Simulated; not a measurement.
A run for the program: R-wB97M-V/def2-TZVPPD on C2H6O (SMILES COC) with ghost functions, monomers drawn apart or pushed together. Files ending in .json are basis or fitting sets from the Basis Set Exchange.

Input:
```yaml
crystal:
  periodic: [false, false, false]
  atoms:
    - {symbol: C, position_ang: [0.76888425, -0.82014829, 0.06759025]}
    - {symbol: O, position_ang: [0.32688298, 0.26357765, 0.87059720]}
    - {symbol: C, position_ang: [-0.98971672, 0.68641325, 0.55061986]}
    - {symbol: H, position_ang: [0.79363772, -0.53126713, -0.98804491]}
    - {symbol: H, position_ang: [0.11508773, -1.69111468, 0.18687080]}
    - {symbol: H, position_ang: [1.77353189, -1.07596179, 0.39740942]}
    - {symbol: H, position_ang: [-1.03925722, 1.03908696, -0.48455704]}
    - {symbol: H, position_ang: [-1.23772113, 1.50361198, 1.22457437]}
    - {symbol: H, position_ang: [-1.70936146, -0.12816601, 0.68784843]}
basis:
  gaussian:
    orbitals: def2-TZVPPD.json
    ghost_atoms:
      - {symbol: I, position_ang: [-0.00858478, -1.21762643, 4.25668689]}
      - {symbol: H, position_ang: [0.24745732, -0.45391665, 2.81696415]}
hamiltonian:
  xc: {name: wB97M-V}
scf: {lower_state_search: off}
```

**Question.** Give the final energy of this run.

**Answer.** -155.0102 hartree.

**Question.** How many basis functions does it have, and what does it roughly cost on one machine?

**Answer.** 292 functions; around 6 core-seconds (rough).
